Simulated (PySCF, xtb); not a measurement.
Bonds broken one at a time in the series Si Cl-OH. All species are isolated molecules in the gas phase. One relaxed conformer stands for each flexible species; it need not be the lowest. Strings in code marks are SMILES. Quantity: homolytic bond dissociation enthalpy at 298 K (no spin–orbit term). Thermal and zero-point terms are GFN2-xTB rigid-rotor harmonic values (xtb). Level 1: PBE-D3(BJ)/def2-TZVP // M06-2X/def2-TZVP (PySCF). Level 2: B3LYP-D3(BJ)/def2-TZVP // M06-2X/def2-TZVP (PySCF). B3LYP has the VWN-RPA correlation part, as in Gaussian.

```tsv
case	level 1 (kcal/mol)	level 2 (kcal/mol)
Cl–Si bond of `Cl[Si](Cl)(Cl)Cl`, giving `Cl[Si](Cl)Cl` and `[Cl]`	106.9	104.4
Si–Cl bond of `O[Si](Cl)(Cl)Cl`, giving `O[Si](Cl)Cl` (H–O–Si–Cl torsion 155°) and `[Cl]`	109.7	withheld
Si–Cl bond of `O[Si](O)(Cl)Cl` (H–O–Si–Cl torsion 59°, Cl–Si–O–H torsion -59°), giving `O[Si](O)Cl` (H–O–Si–Cl torsion 103°, Cl–Si–O–H torsion 43°) and `[Cl]`	113.2	111.1
O–Si bond of `O[Si](Cl)(Cl)Cl`, giving `Cl[Si](Cl)Cl` and `[OH]`	124.6	123.5
O–Si bond of `O[Si](O)(Cl)Cl` (H–O–Si–Cl torsion 59°, Cl–Si–O–H torsion -59°), giving `O[Si](Cl)Cl` (H–O–Si–Cl torsion 155°) and `[OH]`	127.6	126.8
O–Si bond of `O[Si](O)(O)Cl`, giving `O[Si](O)Cl` (H–O–Si–Cl torsion 103°, Cl–Si–O–H torsion 43°) and `[OH]`	130.4	129.9
O–Si bond of `O[Si](O)(O)O`, giving `O[Si](O)O` and `[OH]`	133.0	132.9
```

Q: Fit level 2 = a + b·x to the 6 complete rows by least squares, with x = level 1 in kcal/mol. Give a, b and the rms residual, and predict the withheld value.

A: Means of the 6 rows: x̄ = 122.62, ȳ = 121.43 kcal/mol. Σ(x − x̄)² = 532.85 and Σ(x − x̄)(y − ȳ) = 580.82, so b = 1.090 and a = ȳ − b·x̄ = -12.23 kcal/mol. The rms residual is 0.09 kcal/mol. At x = 109.7 the line gives 107.3 kcal/mol. The run for Si–Cl bond of `O[Si](Cl)(Cl)Cl`, giving `O[Si](Cl)Cl` (H–O–Si–Cl torsion 155°) and `[Cl]` gave 107.5 kcal/mol, so the line is off by about 0.2 kcal/mol.

Codes: PySCF, xtb.
